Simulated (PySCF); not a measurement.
Proton affinity of ethylene glycol, site by site

Molecule: ethylene glycol, `OCCO` (C2H6O2). Non-hydrogen atoms are numbered in `[OH:1][CH2:2][CH2:3][OH:4]`.

Energies: ωB97X-D3(BJ)/def2-TZVP (PySCF, density fitting, integration grid level 2) on PBE0-D3(BJ)/def2-SVP structures. Thermal corrections: PBE0-D3(BJ)/def2-SVP frequencies, unscaled, ideal gas at 298.15 K and 1 bar, quasi-RRHO entropy.

```
                site    product  PA / eV  GB / eV
O1 (hydroxyl oxygen)  OCC[OH2+]     8.40     8.08
```

PA is −ΔH and GB is −ΔG of B + H⁺ → BH⁺ in the gas phase. Sites whose products fell apart, merged with another or lost in a GFN2-xTB screen aren't listed.

In DMF the product from O1 is solvated 2.54 eV more strongly than the parent (electrostatics only).

Measured values (NIST Chemistry WebBook, evaluated or the median of agreeing entries): proton affinity (−ΔH) 816 kJ/mol (computed 811, difference -5); gas-phase basicity (−ΔG) 774 kJ/mol (computed 779, difference 6).

Differences come from unrounded values, so a last digit can differ from that of the printed terms.

The PySCF run behind this (10 atoms in its input) needed 3.7 min of wall time on one thread of Arm Neoverse V1, with a peak memory of 0.66 GiB. The host was shared with other jobs, which can slow a run.
